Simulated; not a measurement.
A structure drawn as `CSSS`, with this starting geometry:

```xyz
8

C     1.033    0.944    0.039
S    -0.656    0.921    0.495
S    -0.846   -1.043    1.048
S    -1.286   -2.034   -0.597
H     1.739    0.696    0.856
H     1.341    2.004   -0.309
H     1.255    0.305   -0.811
H    -2.581   -1.793   -0.721
```

Total charge 0; spin multiplicity 1.

(1) Relax it with the program at PBE-D4/def2-SVP and then PBE0-D4/def2-TZVP. Is the drawn bonding still there?

(2) Give the relaxed structure. (Best estimate.)

Atoms count as bonded under 1.1 times the sum of their covalent radii (H–H under 0.85 Å, pairs among N, O and F under 1.55 Å), and a drawn bond as lost past 1.3 times.

Answers

(1) Yes, every drawn bond is still there and no new one forms.

(2) The program gave:
Z-matrix (Å, degrees):
```
C
S 1 1.801
H 1 1.089 2 110.8
H 1 1.092 2 106.4 3 -119.0
H 1 1.090 2 110.2 3 122.8
S 2 2.030 1 102.8 3 -58.1
S 6 2.056 2 107.7 1 -80.3
H 7 1.347 6 98.3 2 -85.2
```
All modes are real.

Wall times of runs on this molecule (8 atoms): PBE0-D4/def2-SVP single point, 1.4 s; PBE0-D4/def2-TZVP relaxation, 34 s; PBE0-D4/def2-TZVP vibrational analysis, 2.3 min. They ran on 2 threads of Arm Neoverse V1. The hosts were shared, and the program was a development build.
